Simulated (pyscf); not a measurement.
One insertion on the singlet surface with elements of a group swapped. CCSD(T)/def2-TZVPP + ΔMP2(QZVPP), kJ/mol, from the separated reactants. Single points on ωB97X-D3(BJ)/def2-SVP structures (PySCF, gas phase). Correlated levels are frozen-core, on RHF or UHF. ΔMP2 is the change of the MP2 total energy from the triple- to the quadruple-zeta basis.

| step | barrier | reaction energy | imaginary mode (i cm⁻¹) |
|---|---|---|---|
| `[OH][Sn][OH]` [singlet] + `[ClH]` → `[OH][SnH]([OH])[Cl]` | ___ | ___ | 1221 |
| `[OH][Sn][OH]` [singlet] + `[FH]` -> `[OH][SnH]([OH])[F]` | 169.5 | -20.3 | 1322 |

Question: Complete the blanks.

Answer: 
- `[OH][Sn][OH]` [singlet] + `[ClH]` → `[OH][SnH]([OH])[Cl]`, barrier: 134.5
- `[OH][Sn][OH]` [singlet] + `[ClH]` → `[OH][SnH]([OH])[Cl]`, reaction energy: -53.6

Row 1: On the reactant side the descent ends in a complex (not fully relaxed), 21.2 kJ/mol under the separated species and 149.7 kJ/mol under the saddle at ωB97X-D3(BJ)/def2-TZVP. Row 2: On the reactant side the descent ends in a bound adduct (not fully relaxed), 33.7 kJ/mol under the separated species and 192.9 kJ/mol under the saddle at ωB97X-D3(BJ)/def2-TZVP. Each row is the saddle that its search found. The CCSD(T) − MP2 part came from the unnamed code, without density fitting, on the same reference. The frozen core leaves the outer d or s,p core shells of the metals and heavy elements correlated in the MP2 and CC values, and def2-TZVPP describes them poorly, which can shift differences by a few kcal/mol. Elements past Kr carry the def2 core potentials, without spin-orbit coupling.
